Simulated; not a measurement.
The same path of AlH$_{6}$NO (9 atoms, charge 0, multiplicity 1) was run twice with different band settings. Lost on the way: Al1–H2, O7–H9. Made: H2–H9.

The calculation used RKS BLYP-D4/def2-SVP.

Relaxed end points:

```xyz
9
Properties=species:S:1:pos:R:3
Al -0.190 -0.028 0.111
H -0.207 -1.106 1.294
N 1.541 0.374 -0.534
H 2.341 -0.206 -0.253
H 1.689 0.632 -1.518
H -1.385 0.177 -0.921
O 0.109 1.749 1.032
H 1.033 1.623 0.556
H 0.256 1.751 1.999
```

```xyz
9
Properties=species:S:1:pos:R:3
Al 0.118 0.599 -0.632
H -0.226 -0.031 3.317
N 1.737 0.140 -1.228
H 1.888 -0.534 -1.985
H 2.640 0.482 -0.891
H -1.184 -0.019 -1.276
O -0.109 1.723 0.659
H 0.594 2.206 1.123
H -0.271 0.402 2.682
```

Common settings: movable images 5; climbing image yes; optimiser quadratic models (default); start path through a guess of the saddle point; force threshold 0.05 eV/Å; iteration limit 60; end points relaxed.

| run | spring |
| --- | --- |
| 1 | 5.0 eV/Å² |
| 2 | 0.1 eV/Å² |

**Question.** What does each run give, and how far can it be trusted?

**Answer.** Run 1: converged after 35 iterations, highest image 0.689 eV above the first end. The profile has 2 maxima (images 2, 4) with wells between them (image 3): this band takes more than one step, which may be the mechanism or a detour left from its start path. A vibrational analysis at the climbing image gives one clearly imaginary mode, 1078i cm⁻¹: a first-order saddle point.
Run 2: converged after 29 iterations, highest image 0.689 eV above the first end. The profile has 2 maxima (images 2, 4) with wells between them (image 3): this band takes more than one step, which may be the mechanism or a detour left from its start path. Another band between the same ends (5 images) ends at a top of the same energy, where a vibrational analysis finds 1 clearly imaginary mode.
The orbitals stay closed-shell, which can raise the energy where a bond breaks towards radicals; this wasn't checked here.

Wall time of the runs: BLYP-D4/def2-SVP relaxation (2 runs, 9 atoms), 49 to 57 s each; BLYP-D4/def2-SVP vibrational analysis, 1.7 min; BLYP-D4/def2-SVP path search (2 runs, 9 atoms), 7.4 to 8.8 min each. They ran on one thread of Arm Neoverse N1. Launch command: `dft run input.yaml --threads 1 --pin off --max-ram 2048MiB --backend cpu --events-out ev --progress --plain --runs-dir out`. Each time covers all that its run computed. The hosts were shared with other jobs. The program was a development build.
